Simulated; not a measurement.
Input file for the program: U-CCSD(T)/cc-pVTZ on HF, a point of a bond scan (R = 1.387 Å).

Input:
```yaml
crystal:
  periodic: [false, false, false]
  atoms:
    - {symbol: F, position_ang: [-0.00000000, -0.00000000, -0.09245145]}
    - {symbol: H, position_ang: [0.00000000, 0.00000000, 1.29432030]}
basis:
  gaussian:
    orbitals: cc-pVTZ
correlation: {method: ccsd_t, electrons: outside_noble_gas}
scf: {omitted_lower_state_checks: [cluster_reference]}
magnetization: {spin_polarized: true, initial_magnetization: 0}
```

Program output:

```
WARN dft: RAYON_NUM_THREADS=1 ignored (pool sized by the plan → 1); use --threads N
Functional definition: HF
these checks for a lower state are left out or cut short: cluster_reference
integrals: 0.02 GiB planned
264 factors; integrals over basis functions are off by at most 9.7e-4 eV
mean field: 0.06 GiB planned
mean field evaluation 1: about -2717.4499 eV, gradient 2.2e1 eV
mean field evaluation 2: about -2717.4499 eV, gradient 2.2e1 eV
mean field evaluation 4: about -2719.4608 eV, gradient 2.3e0 eV
mean field evaluation 8: about -2719.5043 eV, gradient 2.1e-4 eV
mean field evaluation 16: about -2719.6243 eV, gradient 3.4e-2 eV
mean field -2719.62434445 eV, -99.9443512308 hartree, gradient 3.1e-6 eV, S^2 0.299156; 1 other end points of the search recorded, 0 dependent functions left out
1 core orbitals not correlated
reference -2719.62434445 eV, -99.9443512308 hartree; 4, 4 occupied and 39, 39 virtual orbitals, 264 factors
second order -7.12000100 eV of doubles, -0.00000000 eV of singles
coupled cluster: 0.09 GiB planned
cycle   1  -7.13047739 eV  change   -1.0e-2 eV  update   8.6e-2
cycle   2  -7.50643229 eV  change   -3.8e-1 eV  update   5.2e-2
cycle   3  -7.81039392 eV  change   -3.0e-1 eV  update   4.1e-2
cycle   4  -7.84731543 eV  change   -3.7e-2 eV  update   1.8e-2
cycle   5  -7.86822983 eV  change   -2.1e-2 eV  update   5.6e-3
cycle   6  -7.87952027 eV  change   -1.1e-2 eV  update   1.4e-3
cycle   7  -7.87502987 eV  change    4.5e-3 eV  update   6.2e-4
cycle   8  -7.87702515 eV  change   -2.0e-3 eV  update   2.5e-4
cycle   9  -7.87735212 eV  change   -3.3e-4 eV  update   7.6e-5
cycle  10  -7.87730833 eV  change    4.4e-5 eV  update   1.8e-5
cycle  11  -7.87735387 eV  change   -4.6e-5 eV  update   5.3e-6
cycle  12  -7.87735646 eV  change   -2.6e-6 eV  update   1.2e-6
coupled cluster: 0.09 GiB planned
perturbative correction -0.23494608 eV, -0.0086341093 hartree
Total energy: -2727.73664699 eV, -100.2424728505 hartree
Checks for a lower state left out: cluster_reference
```

The run converged. Its determinant has ⟨S²⟩ = 0.30, a mixture of spin states.

Cost: about 0.6 core-seconds (a rough figure).
